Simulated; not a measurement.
Input for the program: R-BLYP/def2-TZVPPD on SiH4 (SMILES [SiH4]) with ghost functions. Files ending in .json are basis or fitting sets from the Basis Set Exchange.

Input:
```yaml
crystal:
  periodic: [false, false, false]
  atoms:
    - {symbol: Si, position_ang: [-0.47120267, 0.12452886, 0.01256418]}
    - {symbol: H, position_ang: [1.00521338, 0.10705511, -0.07373224]}
    - {symbol: H, position_ang: [-0.92766510, -0.97163482, 0.89687356]}
    - {symbol: H, position_ang: [-1.04657453, -0.07138502, -1.33864188]}
    - {symbol: H, position_ang: [-0.92682805, 1.42148067, 0.55836856]}
basis:
  gaussian:
    orbitals: def2-TZVPPD.json
    ghost_atoms:
      - {symbol: I, position_ang: [0.96812979, 0.39962137, 3.84591468]}
      - {symbol: H, position_ang: [0.04416483, -0.92498088, 3.83410162]}
hamiltonian:
  xc: {name: BLYP}
scf: {lower_state_search: off}
```

The head of its log:

```
WARN dft: RAYON_NUM_THREADS=1 ignored (pool sized by the plan → 1); use --threads N
Functional definition: BLYP
these checks for a lower state are left out or cut short: stability, starts, cluster_reference, orbital_swaps, neighbouring_geometries, increment
integrals: 0.09 GiB planned
931 factors; their error is unknown
mean field: 0.66 GiB planned
mean field evaluation 1: about -7941.3155 eV, gradient 1.6e1 eV
mean field evaluation 2: about -7942.0189 eV, gradient 9.2e0 eV
```

Task: What total energy does the run end on?

Result: -291.8751 hartree.
